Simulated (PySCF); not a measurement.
Gas-phase reaction: 2 AlH(CH₃)₂ + O₂ = 2 Al(CH₃)₂OH

Method: PySCF energies plus ideal-gas RRHO corrections (1 bar). † marks an energy on the PBE0/def2-TZVP geometry and frequencies; other levels use their own. MP2 freezes the core. 6-31G* has spherical d functions here. Open shells (unrestricted): O₂ (multiplicity 3); the rest are closed-shell singlets. B3LYP is the form with VWN-RPA correlation. AlH(CH₃)₂, Al(CH₃)₂OH: computed as isolated molecules; such fragments, hydroxides, amides, oligomers or adducts are transient or little studied in the gas. MP2 isn't extrapolated to the basis-set limit.

MP2/def2-TZVPP† gives ΔH°(298 K) = -775 kJ.

Question: What do BLYP/def2-TZVP†, B3LYP/6-31G*, PBE0/def2-SVP† give?

Answer: BLYP/def2-TZVP†: -673 kJ; B3LYP/6-31G*: -639 kJ; PBE0/def2-SVP†: -670 kJ. For scale, ΔH°(298 K) is -775 kJ at this level, -726 kJ at ωB97M-V/def2-TZVP†, and runs from -775 to -598 kJ over the 18 levels computed.
